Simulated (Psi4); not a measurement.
**C2H3Al (ethynylalumane) at B3LYP/6-31G(d) (Cartesian functions)**

What is the vertical singlet–triplet gap of C2H3Al (ethynylalumane) at B3LYP/6-31G* (Cartesian functions)? 

Program for the calculation: Psi4 1.11.

9 further runs of the same task are left out: 7 that didn't finish, 2 set aside as unsound or not needed. Runs told in other sessions of the task aren't counted.

### Step 1. The molecule

The species is C2H3Al (6 atoms), meant as a singlet with charge 0. SMILES: `C#[C][AlH2]`. The coordinates come from a PBE0-D4/def2-TZVP relaxation.

Bond lengths: C1–C2 1.211 Å, C2–Al3 1.906 Å, C1–H4 1.067 Å, Al3–H5 1.580 Å, Al3–H6 1.580 Å. Angles: C1–C2–Al3 179.9°, C2–C1–H4 180.0°, C2–Al3–H5 118.8°, C2–Al3–H6 118.8°, H5–Al3–H6 122.4°.

### Step 2. A single-point energy at B3LYP/6-31G(d) (Cartesian functions)

File job.json:

```json
{
  "schema_name": "qcschema_input",
  "schema_version": 1,
  "molecule": {
    "schema_name": "qcschema_molecule",
    "schema_version": 2,
    "symbols": ["C", "C", "Al", "H", "H", "H"],
    "geometry": [-1.49817487, -3.0946155, -0.56332736, -0.50285612, -1.06618348, -0.20068891, 1.06731732, 2.12443011, 0.36849659, -2.37538574, -4.88135155, -0.88325799, 2.56379143, 3.41038874, -1.87177373, 0.82505443, 3.38638922, 3.06324605],
    "molecular_charge": 0,
    "molecular_multiplicity": 1,
    "fix_symmetry": "c1"
  },
  "driver": "energy",
  "model": {
    "method": "b3lyp",
    "basis": "6-31G*"
  },
  "keywords": {
    "puream": false,
    "e_convergence": 1e-09,
    "d_convergence": 1e-08,
    "scf_type": "pk",
    "dft_radial_points": 99,
    "dft_spherical_points": 590,
    "scf_properties": ["MAYER_INDICES", "DIPOLE", "WIBERG_LOWDIN_INDICES"]
  }
}
```

Command:

```console
$ psi4 --qcschema job.json -n 1 --memory 2200MB
```

stdout (excerpt; [...] marks lines left out):

```text
[...]
  Running in c1 symmetry.
[...]
  Nuclear repulsion =   69.410462205534472
[...]
  Multiplicity = 1
[...]
  Nalpha       = 14
  Nbeta        = 14
[...]
    Number of basis functions: 55
[...]
   @RKS iter   1:  -320.17480720808550   -5.74755e-01   1.05250e-02 DIIS/ADIIS
[...]
   @RKS iter  10:  -320.37316502398585   -1.87583e-12   8.24203e-09 DIIS
[...]
    Orbital Energies [Eh]
    ---------------------
    Doubly Occupied:
       1A    -56.055584     2A    -10.195045     3A    -10.167635
       4A     -4.144634     5A     -2.702767     6A     -2.694836
       7A     -2.694143     8A     -0.738338     9A     -0.545220
      10A     -0.446533    11A     -0.346984    12A     -0.315905
      13A     -0.287273    14A     -0.276445
[...]
  @RKS Final Energy:  -320.37316502398585
   => Energetics <=
    Nuclear Repulsion Energy =             69.4104622055344720
    One-Electron Energy =                -578.6887906412189295
    Two-Electron Energy =                 213.5656446057351161
    DFT Exchange-Correlation Energy =     -24.6604811940364925
    Empirical Dispersion Energy =           0.0000000000000000
    VV10 Nonlocal Energy =                  0.0000000000000000
    Total Energy =                       -320.3731650239858482
[...]
 Multipole Moments:
 ------------------------------------------------------------------------------------
     Multipole            Electronic (a.u.)      Nuclear  (a.u.)        Total (a.u.)
 ------------------------------------------------------------------------------------
 L = 1.  Multiply by 2.5417464519 to convert [e a0] to [Debye]
 Dipole X            :          0.0030690           -0.1282970           -0.1252280
 Dipole Y            :          0.0091602           -0.2645524           -0.2553922
 Dipole Z            :          0.0021113           -0.0479866           -0.0458753
 Magnitude           :                                                    0.2881176
[...]
```

The result, in JSON:

```text
{
 "driver": "energy",
 "model": {
  "method": "b3lyp",
  "basis": "6-31G*"
 },
 "success": true,
 "return_result": -320.37316502398585,
 "properties": {
  "calcinfo_nbasis": 55,
  "calcinfo_nmo": 55,
  "calcinfo_nalpha": 14,
  "calcinfo_nbeta": 14,
  "calcinfo_natom": 6,
  "nuclear_repulsion_energy": 69.41046220553447,
  "return_energy": -320.37316502398585,
  "scf_one_electron_energy": -578.6887906412189,
  "scf_two_electron_energy": 213.56564460573512,
  "scf_xc_energy": -24.660481194036493,
  "scf_dipole_moment": [-0.12522795971843842, -0.25539217830258243, -0.0458752920751512],
  "scf_total_energy": -320.37316502398585,
  "scf_iterations": 10
 }
}
```

It took 16 s on 1 thread of AMD EPYC 7R43 (Zen 3), shared host; peak memory 0.69 GiB.

### Step 3. The triplet

File c2h3al_ase.py:

```python
import numpy as np
from ase.calculators.psi4 import Psi4
from ase import Atoms

mol = Atoms(['C', 'C', 'Al', 'H', 'H', 'H'], positions=[
    [-0.792800, -1.637600, -0.298100],
    [-0.266100, -0.564200, -0.106200],
    [0.564800, 1.124200, 0.195000],
    [-1.257000, -2.583100, -0.467400],
    [1.356700, 1.804700, -0.990500],
    [0.436600, 1.792000, 1.621000],
])
calc = Psi4(atoms=mol, method='b3lyp', basis='6-31G*', memory='2200MB', num_threads=1, charge=0, multiplicity=3, label='c2h3al', reference='uks')
calc.psi4.set_options({'puream': False, 'e_convergence': 1e-09, 'd_convergence': 1e-08, 'scf_type': 'pk', 'dft_radial_points': 99, 'dft_spherical_points': 590, 'maxiter': 100})
mol.calc = calc

print(f'energy: {mol.get_potential_energy():.6f} eV')
```

Command:

```console
$ python c2h3al_ase.py
```

c2h3al.dat (excerpt; [...] marks lines left out):

```text
[...]
  Running in c1 symmetry.
[...]
  Nuclear repulsion =   69.410462182866823
[...]
  Multiplicity = 3
[...]
  Nalpha       = 15
  Nbeta        = 13
[...]
    Number of basis functions: 55
[...]
   @UKS iter   1:  -319.79265315880212   -1.92601e-01   1.36827e-02 DIIS/ADIIS
[...]
   @UKS iter  17:  -320.21125256441218   -2.38742e-12   4.38240e-09 DIIS
[...]
   @S^2 Observed:                2.010311993E+00
[...]
    Orbital Energies [Eh]
    ---------------------
    Alpha Occupied:
       1A    -56.026855     2A    -10.248535     3A    -10.233504
       4A     -4.119893     5A     -2.675467     6A     -2.672211
       7A     -2.671309     8A     -0.811192     9A     -0.588720
      10A     -0.470945    11A     -0.374095    12A     -0.363894
      13A     -0.342356    14A     -0.331845    15A     -0.127864
    Alpha Virtual:
      16A     -0.026641    17A      0.021871    18A      0.028304
      19A      0.052506    20A      0.093372    21A      0.106907
      22A      0.114451    23A      0.194822    24A      0.234389
      25A      0.244667    26A      0.414272    27A      0.456438
[...]
  @UKS Final Energy:  -320.21125256441218
   => Energetics <=
    Nuclear Repulsion Energy =             69.4104621828668229
    One-Electron Energy =                -578.1646121777098415
    Two-Electron Energy =                 213.1459471813637947
    DFT Exchange-Correlation Energy =     -24.6030497509328683
    Empirical Dispersion Energy =           0.0000000000000000
    VV10 Nonlocal Energy =                  0.0000000000000000
    Total Energy =                       -320.2112525644121206
  UHF NO Occupations:
  HONO-2 :   13  A 1.9976985
  HONO-1 :   14  A 1.0000000
[...]
 Multipole Moments:
 ------------------------------------------------------------------------------------
     Multipole            Electronic (a.u.)      Nuclear  (a.u.)        Total (a.u.)
 ------------------------------------------------------------------------------------
 L = 1.  Multiply by 2.5417464519 to convert [e a0] to [Debye]
 Dipole X            :         -0.3459517           -0.1282970           -0.4742486
 Dipole Y            :         -0.7008078           -0.2645524           -0.9653602
 Dipole Z            :         -0.1244960           -0.0479866           -0.1724826
 Magnitude           :                                                    1.0893036
[...]
```

On the terminal:

```text
energy: -8713.392003 eV
```

It took 42 s on 1 thread of AMD EPYC 7R43 (Zen 3), shared host; peak memory 0.7 GiB.

### Step 4. Outcome

At B3LYP/6-31G* (Cartesian functions):

```
                                        quantity          value
                           singlet: total energy  -320.37317 Eh
                          singlet: dipole moment         0.73 D
                            singlet: HOMO energy       -7.52 eV
                            singlet: LUMO energy       -1.93 eV
                          singlet: HOMO–LUMO gap        5.60 eV
                           triplet: total energy  -320.21125 Eh
                          triplet: dipole moment         2.77 D
     triplet: HOMO energy (highest over α and β)       -3.48 eV
                                   triplet: ⟨S²⟩          2.010
vertical energy of the triplet above the singlet       4.406 eV
```

At this shape the triplet lies 4.41 eV (102 kcal/mol) above the singlet.
